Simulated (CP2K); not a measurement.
# C2H2FN (SMILES NC#CF) at IPEA1-xTB

What is the energy difference between two shapes of C2H2FN at IPEA1-xTB? 

The results are computed with CP2K 2026.2.

1 further run of the same task is left out (set aside as unsound or not needed).

### 1 Starting point

C2H2FN: 6 atoms, total charge 0, spin state singlet. SMILES: `NC#CF`. The shape is that of a GFN2-xTB optimisation.

Bond lengths: N1–C2 1.345 Å, C2–C3 1.203 Å, C3–F4 1.301 Å, N1–H5 1.011 Å, N1–H6 1.011 Å. Angles: N1–C2–C3 161.4°, C2–C3–F4 160.8°, C2–N1–H5 113.5°, C2–N1–H6 113.9°, H5–N1–H6 112.8°.

### 2 Energy and forces at IPEA1-xTB

job.inp reads:

```
&FORCE_EVAL
  METHOD Quickstep
  &DFT
    &QS
      METHOD XTB
      EPS_DEFAULT 1.0E-10
      &XTB
        GFN_TYPE TBLITE
        &TBLITE
          METHOD IPEA1
        &END TBLITE
        CHECK_ATOMIC_CHARGES F
      &END XTB
    &END QS
    ! cluster boundary conditions
    &POISSON
      PERIODIC NONE
      POISSON_SOLVER ANALYTIC
    &END POISSON
    ! SCF settings
    &SCF
      SCF_GUESS ATOMIC
      EPS_SCF 1.0E-06
      MAX_SCF 150
      ADDED_MOS 8
      &DIAGONALIZATION
        ALGORITHM STANDARD
      &END DIAGONALIZATION
      &MIXING
        METHOD DIRECT_P_MIXING
        ALPHA 0.4
      &END MIXING
      &SMEAR ON
        METHOD FERMI_DIRAC
        ELECTRONIC_TEMPERATURE [K] 300
      &END SMEAR
    &END SCF
    &PRINT
      &MOMENTS
        PERIODIC F
        REFERENCE COM
        MAX_MOMENT 1
      &END MOMENTS
      &MO ON
        ENERGIES T
        OCCUPATION_NUMBERS T
        NDIGITS 6
        &EACH
          QS_SCF 0
        &END EACH
        ADD_LAST NUMERIC
      &END MO
      &HIRSHFELD OFF
      &END HIRSHFELD
    &END PRINT
  &END DFT
  ! atoms, cell and kinds
  &SUBSYS
    ! vacuum box
    &CELL
      ABC 13.5 16.1 13.4
      PERIODIC NONE
    &END CELL
    &COORD
      N      6.335120     9.567095     6.601345
      C      6.831520     8.352665     6.898885
      C      6.973690     7.159145     6.943625
      F      7.478660     5.991115     7.213395
      H      6.933700    10.108885     5.992265
      H      6.021340    10.090165     7.407735
    &END COORD
  &END SUBSYS
  ! extra output
  &PRINT
    &FORCES ON
    &END FORCES
  &END PRINT
&END FORCE_EVAL

&GLOBAL
  PROJECT job
  RUN_TYPE ENERGY_FORCE
  PRINT_LEVEL MEDIUM
&END GLOBAL
```

On the command line:

```console
$ OMP_NUM_THREADS=1 cp2k.psmp -i job.inp > job.out 2>&1
```

The log of the run:

```text
CP2K| version string:                                       CP2K version 2026.2
[...]
 GLOBAL| Method name                                                        CP2K
[...]
 GLOBAL| Run type                                                   ENERGY_FORCE
[...]
                             - Atoms:                                          6
[...]
                             - Spherical basis functions:                     24
[...]
 Number of electrons:                                                         22
[...]
  *** SCF run converged in    13 steps ***
[...]
  Fermi energy:                                                -0.28363726819286
[...]
 TB_DIPOLE| Moment [Debye]         -0.34569318       2.78322159      -0.14347295
 TB_DIPOLE| Derivative [a.u.]       0.00000000       0.00000000       0.00000000
[...]
 ENERGY| Total FORCE_EVAL ( QS ) energy [hartree]            -15.008352563423353
 FORCES| Atomic forces [hartree/bohr]
 FORCES|   Atom     x               y               z               |f|
 FORCES|      1  1.32726300E-03 -1.38213624E-02  8.74476569E-04   1.39124547E-02
 FORCES|      2  1.62910410E-03 -1.26759580E-02  6.67515360E-05   1.27803892E-02
 FORCES|      3  2.24510589E-03 -7.06469229E-05  5.68863929E-04   2.31713133E-03
 FORCES|      4 -4.55372116E-03  1.09530454E-02 -1.57852768E-03   1.19665086E-02
 FORCES|      5  2.26168613E-03  8.01751776E-03 -4.19508491E-03   9.32708703E-03
 FORCES|      6 -2.90943796E-03  7.59740424E-03  4.26352055E-03   9.18493266E-03
 FORCES| Sum     1.05384451E-16 -2.34187669E-16  4.25007252E-17
 FORCES| Total atomic force                                       2.60299940E-16
[...]
```

Wall time 0.91 s (1 thread of Intel Xeon at 2.60GHz (Ice Lake), shared host); peak memory 0.19 GiB.

### 3 The distorted shape

gas.inp reads:

```
&GLOBAL
  PROJECT gas
  RUN_TYPE ENERGY_FORCE
  PRINT_LEVEL MEDIUM
&END GLOBAL

&FORCE_EVAL
  METHOD Quickstep
  &DFT
    CHARGE 0
    MULTIPLICITY 1
    &QS
      METHOD XTB
      EPS_DEFAULT 1.0E-10
      &XTB
        GFN_TYPE TBLITE
        &TBLITE
          METHOD IPEA1
        &END TBLITE
        CHECK_ATOMIC_CHARGES F
      &END XTB
    &END QS
    &POISSON
      PERIODIC NONE
      POISSON_SOLVER ANALYTIC
    &END POISSON
    &SCF
      SCF_GUESS ATOMIC
      EPS_SCF 1.0E-06
      MAX_SCF 150
      ADDED_MOS 8
      &DIAGONALIZATION
        ALGORITHM STANDARD
      &END DIAGONALIZATION
      &MIXING
        METHOD DIRECT_P_MIXING
        ALPHA 0.4
      &END MIXING
      &SMEAR ON
        METHOD FERMI_DIRAC
        ELECTRONIC_TEMPERATURE [K] 300
      &END SMEAR
    &END SCF
    &PRINT
      &MOMENTS
        PERIODIC F
        REFERENCE COM
        MAX_MOMENT 1
      &END MOMENTS
      &MO ON
        ENERGIES T
        OCCUPATION_NUMBERS T
        NDIGITS 6
        &EACH
          QS_SCF 0
        &END EACH
        ADD_LAST NUMERIC
      &END MO
      &HIRSHFELD OFF
      &END HIRSHFELD
    &END PRINT
  &END DFT
  &SUBSYS
    &CELL
      ABC [angstrom] 13.5 16.1 13.4
      PERIODIC NONE
    &END CELL
    &COORD
      N      6.351218     9.601400     6.597875
      C      6.846172     8.347796     6.899721
      C      6.976068     7.121546     6.944479
      F      7.475288     5.991530     7.244146
      H      6.948120    10.102215     5.977700
      H      6.024712    10.108470     7.422300
    &END COORD
  &END SUBSYS
  &PRINT
    &FORCES ON
    &END FORCES
  &END PRINT
&END FORCE_EVAL
```

On the command line:

```console
$ OMP_NUM_THREADS=1 cp2k.psmp gas.inp > gas.out
```

The log of the run:

```text
CP2K| version string:                                       CP2K version 2026.2
[...]
 GLOBAL| Method name                                                        CP2K
[...]
 GLOBAL| Run type                                                   ENERGY_FORCE
[...]
                             - Atoms:                                          6
[...]
                             - Spherical basis functions:                     24
[...]
 Number of electrons:                                                         22
[...]
  *** SCF run converged in    13 steps ***
[...]
  Fermi energy:                                                -0.28106624138875
[...]
 TB_DIPOLE| Moment [Debye]         -0.26885300       2.45393030      -0.11980166
 TB_DIPOLE| Derivative [a.u.]       0.00000000       0.00000000       0.00000000
[...]
 ENERGY| Total FORCE_EVAL ( QS ) energy [hartree]            -15.003103148477184
 FORCES| Atomic forces [hartree/bohr]
 FORCES|   Atom     x               y               z               |f|
 FORCES|      1 -2.30654076E-03 -5.53148100E-02  2.41786071E-02   6.04123611E-02
 FORCES|      2 -6.28642209E-05 -5.01772240E-02 -9.53506652E-04   5.01863222E-02
 FORCES|      3 -2.01110363E-02  9.92736379E-02 -9.75108718E-03   1.01758502E-01
 FORCES|      4  7.80602695E-03 -1.63821878E-02  4.63047545E-03   1.87283592E-02
 FORCES|      5  1.09968145E-02  1.92145920E-02 -1.11370814E-02   2.47823537E-02
 FORCES|      6  3.67759977E-03  3.38599192E-03 -6.96740734E-03   8.57522282E-03
 FORCES| Sum     1.34007389E-16  3.63424568E-16 -2.42861287E-17
 FORCES| Total atomic force                                       3.88104642E-16
[...]
```

Wall time 0.95 s (1 thread of Intel Xeon at 2.60GHz (Ice Lake), shared host); peak memory 0.19 GiB.

### 4 Outcome

Level: IPEA1-xTB.

```
                                                  quantity         value
                                 first shape: total energy  -15.00835 Eh
    first shape: dipole moment (from atomic charges alone)        2.81 D
                                  first shape: HOMO energy     -10.65 eV
                                  first shape: LUMO energy      -6.82 eV
                                first shape: HOMO–LUMO gap       3.83 eV
                     first shape: largest force on an atom    0.715 eV/Å
                             distorted shape: total energy  -15.00310 Eh
distorted shape: dipole moment (from atomic charges alone)        2.47 D
                              distorted shape: HOMO energy     -10.56 eV
                              distorted shape: LUMO energy      -6.75 eV
                            distorted shape: HOMO–LUMO gap       3.81 eV
                 distorted shape: largest force on an atom    5.233 eV/Å
                    energy change with the atoms displaced      0.143 eV
```

With the atoms displaced the energy rises by 0.14 eV (13.8 kJ/mol). The first shape isn't relaxed at this level, so the change isn't measured from a minimum. The largest force (first shape) is 0.72 eV/Å: the shape isn't a stationary point for this species at this level. The dipole (first shape) comes from point charges on the atoms alone, without atomic dipoles, so it is partial. The dipole (distorted shape) comes from point charges on the atoms alone, without atomic dipoles, so it is partial.
